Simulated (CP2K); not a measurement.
# B3LYP/6-31G(d) (spherical functions) run of Si2H6O (disiloxane)

Aim: the vertical singlet–triplet gap of Si2H6O (disiloxane) at B3LYP/6-31G* (spherical functions), from 2 runs. 

The calculation is run with CP2K 2026.2.

1 further run of the same task is left out (set aside as unsound or not needed).

### 1 Starting point

Si2H6O has 9 atoms, charge 0, and is taken as a singlet. SMILES: `[SiH3]O[SiH3]`. The shape is that of a PBE0-D4/def2-TZVP optimisation.

Bond lengths: Si1–O2 1.634 Å, O2–Si3 1.634 Å, Si1–H4 1.487 Å, Si1–H5 1.483 Å, Si1–H6 1.487 Å, Si3–H7 1.483 Å, Si3–H8 1.486 Å, Si3–H9 1.487 Å. Some angles: Si1–O2–Si3 147.2°, O2–Si1–H4 110.2°, O2–Si1–H5 108.3°, O2–Si1–H6 110.2°, O2–Si3–H7 108.3°, O2–Si3–H8 110.2°, O2–Si3–H9 110.2°, H4–Si1–H5 109.6°, H4–Si1–H6 109.0°, H5–Si1–H6 109.6°.

### 2 A single-point energy at B3LYP/6-31G(d) (spherical functions)

gas.inp reads:

```
&FORCE_EVAL
    METHOD Quickstep
    &DFT
        BASIS_SET_FILE_NAME ./6_31gs.basis
        POTENTIAL_FILE_NAME POTENTIAL
        &QS
            METHOD GAPW
            EPS_DEFAULT 1.0E-10
        &END QS
        &MGRID
            CUTOFF 280
            REL_CUTOFF 50
            NGRIDS 4
        &END MGRID
        &POISSON
            PERIODIC NONE
            POISSON_SOLVER MULTIPOLE
        &END POISSON
        &SCF
            SCF_GUESS ATOMIC
            EPS_SCF 1.0E-07
            MAX_SCF 80
            ADDED_MOS 3
            &DIAGONALIZATION
                ALGORITHM STANDARD
            &END DIAGONALIZATION
            &MIXING
                METHOD DIRECT_P_MIXING
                ALPHA 0.4
            &END MIXING
        &END SCF
        # exchange and correlation
        &XC
            &XC_FUNCTIONAL
                &HYB_GGA_XC_B3LYP
                &END HYB_GGA_XC_B3LYP
            &END XC_FUNCTIONAL
            &HF
                FRACTION 0.2
                &SCREENING
                    EPS_SCHWARZ 1.0E-10
                &END SCREENING
                &MEMORY
                    MAX_MEMORY 1050
                &END MEMORY
            &END HF
        &END XC
        # extra output
        &PRINT
            &MOMENTS
                PERIODIC F
                REFERENCE COM
                MAX_MOMENT 1
            &END MOMENTS
            &MO ON
                ENERGIES T
                OCCUPATION_NUMBERS T
                NDIGITS 6
                &EACH
                    QS_SCF 0
                &END EACH
                ADD_LAST NUMERIC
            &END MO
            &LOWDIN ON
            &END LOWDIN
            &HIRSHFELD OFF
            &END HIRSHFELD
        &END PRINT
    &END DFT
    &SUBSYS
        # box in angstrom
        &CELL
            ABC 11 11.2 11.2
            PERIODIC NONE
        &END CELL
        &COORD
            UNIT bohr
            Si    -1.3422536     1.9892391    -1.7376410
            O      0.8041730     0.1719462    -0.4637010
            Si     1.4656149    -1.9630664     1.6662660
            H     -3.3774508     0.4281741    -2.8830796
            H     -0.1145930     3.5383610    -3.7231762
            H     -2.4683036     3.6712843     0.2103832
            H      4.2032611    -2.5381478     1.5117998
            H     -0.0175934    -4.3002608     1.1882220
            H      0.8471453    -0.9975297     4.2309267
        &END COORD
        &TOPOLOGY
            &CENTER_COORDINATES
            &END CENTER_COORDINATES
        &END TOPOLOGY
        &KIND Si
            BASIS_SET 6-31Gs
            POTENTIAL ALL
            LEBEDEV_GRID 194
            RADIAL_GRID 100
        &END KIND
        &KIND O
            BASIS_SET 6-31Gs
            POTENTIAL ALL
            LEBEDEV_GRID 194
            RADIAL_GRID 100
        &END KIND
        &KIND H
            BASIS_SET 6-31Gs
            POTENTIAL ALL
            LEBEDEV_GRID 194
            RADIAL_GRID 100
        &END KIND
    &END SUBSYS
&END FORCE_EVAL
&GLOBAL
    PROJECT gas
    RUN_TYPE ENERGY
    PRINT_LEVEL MEDIUM
&END GLOBAL
```

On the command line:

```bash
$ OMP_NUM_THREADS=1 cp2k.psmp -i gas.inp -o gas.out
```

The program printed:

```text
CP2K| version string:                                       CP2K version 2026.2
[...]
 GLOBAL| Method name                                                        CP2K
[...]
 GLOBAL| Run type                                                         ENERGY
[...]
 DFT| Spin restricted Kohn-Sham (RKS) calculation                            RKS
 DFT| Multiplicity                                                             1
[...]
 DFT| Charge                                                                   0
[...]
 FUNCTIONAL| HYB_GGA_XC_B3LYP:
[...]
 QS| Method:                                                                GAPW
[...]
 QS| Density cutoff [a.u.]:                                                140.0
[...]
 QS| Relative density cutoff [a.u.]:                                        25.0
[...]
                             - Atoms:                                          9
[...]
                             - Spherical basis functions:                     62
[...]
 Number of electrons:                                                         42
[...]
     1 P_Mix/Diag. 0.40E+00    3.6     0.40901721      -658.0884013716 -6.58E+02
[...]
    13 DIIS/Diag.  0.60E-07    1.5     0.00000004      -657.8769227437 -6.71E-12
  *** SCF run converged in    13 steps ***
[...]
  Overlap energy of the core charge distribution:               0.00000026046387
  Self energy of the core charge distribution:               -332.69377847054000
  Core Hamiltonian energy:                                   -326.87557680669283
  Hartree energy:                                              92.39587724710857
  Exchange-correlation energy:                                -14.02844723887154
  Hartree-Fock Exchange energy:                               -10.23539542039736
[...]
                     Mulliken Population Analysis
 #  Atom  Element  Kind  Atomic population                           Net charge
       1     Si       1         13.410790                              0.589210
       2     O        2          8.635132                             -0.635132
       3     Si       1         13.410889                              0.589111
       4     H        3          1.092972                             -0.092972
       5     H        3          1.085540                             -0.085540
       6     H        3          1.093215                             -0.093215
       7     H        3          1.085397                             -0.085397
       8     H        3          1.093032                             -0.093032
       9     H        3          1.093033                             -0.093033
 # Total charge                             42.000000                 -0.000000
[...]
  Dipole moment [Debye]
    X= -0.3538166E+00 Y= -0.7627017E-01 Z=  0.2072047E+00  Total=      0.4170577
 ENERGY| Total FORCE_EVAL ( QS ) energy [hartree]           -657.876922743738987
[...]
```

It took 23 s on 1 thread of Arm Neoverse V2, shared host; peak memory 0.79 GiB.

### 3 The triplet

molecule.xyz reads:

```xyz
9

Si    -0.710290     1.052660    -0.919520
O      0.425550     0.090990    -0.245380
Si     0.775570    -1.038810     0.881750
H     -1.787270     0.226580    -1.525660
H     -0.060640     1.872420    -1.970220
H     -1.306170     1.942760     0.111330
H      2.224270    -1.343130     0.800010
H     -0.009310    -2.275600     0.628780
H      0.448290    -0.527870     2.238910
```

run.inp reads:

```
&GLOBAL
  PROJECT_NAME run
  RUN_TYPE ENERGY
  PRINT_LEVEL MEDIUM
&END

&FORCE_EVAL
  METHOD QUICKSTEP
  &DFT
    BASIS_SET_FILE_NAME ./6_31gs.basis
    POTENTIAL_FILE_NAME POTENTIAL
    CHARGE 0
    MULTIPLICITY 3
    UKS T
    ! Quickstep
    &QS
      METHOD GAPW
      EPS_DEFAULT 1.0E-10
    &END
    &MGRID
      CUTOFF 280
      REL_CUTOFF 50
      NGRIDS 4
    &END
    ! no periodic images
    &POISSON
      PERIODIC NONE
      POISSON_SOLVER MULTIPOLE
    &END
    ! SCF settings
    &SCF
      SCF_GUESS ATOMIC
      EPS_SCF 1.0E-06
      MAX_SCF 50
      &OT ON
        MINIMIZER DIIS
        PRECONDITIONER FULL_ALL
      &END
      &OUTER_SCF
        EPS_SCF 1.0E-06
        MAX_SCF 10
      &END
    &END
    ! functional
    &XC
      &XC_FUNCTIONAL
        &HYB_GGA_XC_B3LYP
        &END
      &END
      ! exact exchange
      &HF
        FRACTION 0.2
        &SCREENING
          EPS_SCHWARZ 1.0E-10
          SCREEN_ON_INITIAL_P F
        &END
        &INTERACTION_POTENTIAL
          POTENTIAL_TYPE COULOMB
        &END
        &MEMORY
          MAX_MEMORY 1050
        &END
      &END
    &END
    &PRINT
      &MOMENTS
        PERIODIC F
        REFERENCE COM
        MAX_MOMENT 1
      &END
      &MO_CUBES
        NLUMO 5
        NHOMO -1
        WRITE_CUBE F
      &END
      &LOWDIN ON
      &END
      &HIRSHFELD OFF
      &END
    &END
  &END
  ! atoms, cell and kinds
  &SUBSYS
    ! box in angstrom
    &CELL
      ABC [angstrom] 11 11.2 11.2
      PERIODIC NONE
    &END
    &TOPOLOGY
      COORD_FILE_NAME molecule.xyz
      COORD_FILE_FORMAT XYZ
      &CENTER_COORDINATES
      &END
    &END
    &KIND Si
      BASIS_SET 6-31Gs
      POTENTIAL ALL
      LEBEDEV_GRID 194
      RADIAL_GRID 100
    &END
    &KIND O
      BASIS_SET 6-31Gs
      POTENTIAL ALL
      LEBEDEV_GRID 194
      RADIAL_GRID 100
    &END
    &KIND H
      BASIS_SET 6-31Gs
      POTENTIAL ALL
      LEBEDEV_GRID 194
      RADIAL_GRID 100
    &END
  &END
&END
```

On the command line:

```bash
$ OMP_NUM_THREADS=1 cp2k.psmp run.inp > run.out
```

The program printed (excerpt; [...] marks lines left out):

```text
CP2K| version string:                                       CP2K version 2026.2
[...]
 GLOBAL| Method name                                                        CP2K
[...]
 GLOBAL| Run type                                                         ENERGY
[...]
 DFT| Spin unrestricted (spin-polarized) Kohn-Sham calculation               UKS
 DFT| Multiplicity                                                             3
[...]
 DFT| Charge                                                                   0
[...]
 FUNCTIONAL| HYB_GGA_XC_B3LYP:
[...]
 QS| Method:                                                                GAPW
[...]
 QS| Density cutoff [a.u.]:                                                140.0
[...]
 QS| Relative density cutoff [a.u.]:                                        25.0
[...]
                             - Atoms:                                          9
[...]
                             - Spherical basis functions:                     62
[...]
 Number of electrons:                                                         22
[...]
     1 OT DIIS     0.15E+00    4.7     0.21202081      -630.6739779314 -6.31E+02
[...]
    22 OT DIIS     0.15E+00    2.8     0.00000065      -657.6219689366 -1.46E-09
  *** SCF run converged in    22 steps ***
[...]
  Overlap energy of the core charge distribution:               0.00000026046385
  Self energy of the core charge distribution:               -332.69377847054000
  Core Hamiltonian energy:                                   -326.95416603766932
  Hartree energy:                                              92.55892476475069
  Exchange-correlation energy:                                -13.92674389313851
  Hartree-Fock Exchange energy:                               -10.19377567007237
[...]
                     Mulliken Population Analysis
 #  Atom  Element  Kind  Atomic population (alpha,beta) Net charge  Spin moment
       1     Si       1         7.187964     6.638757     0.173279     0.549207
       2     O        2         4.356972     3.909793    -0.266765     0.447179
       3     Si       1         7.186544     6.638921     0.174534     0.547623
       4     H        3         0.564609     0.430929     0.004463     0.133680
[...]
  Dipole moment [Debye]
    X= -0.7777122E+00 Y= -0.2368707E+00 Z=  0.3873335E+00  Total=      0.9005394
[...]
 HOMO - LUMO gap [eV] :    1.606692
 ENERGY| Total FORCE_EVAL ( QS ) energy [hartree]           -657.621968936632356
[...]
```

Wall time 3.4 min (1 thread of Arm Neoverse V2, shared host); peak memory 0.98 GiB.

### 4 What came out

At B3LYP/6-31G* (spherical functions):

```
                                        quantity          value
                           singlet: total energy  -657.87692 Eh
                          singlet: dipole moment         0.42 D
                            singlet: HOMO energy       -8.31 eV
                            singlet: LUMO energy        0.03 eV
                          singlet: HOMO–LUMO gap        8.35 eV
                           triplet: total energy  -657.62197 Eh
                          triplet: dipole moment         0.90 D
     triplet: HOMO energy (highest over α and β)       -1.81 eV
                                   triplet: ⟨S²⟩          2.006
vertical energy of the triplet above the singlet       6.938 eV
```

At this shape the triplet lies 6.94 eV (160 kcal/mol) above the singlet.
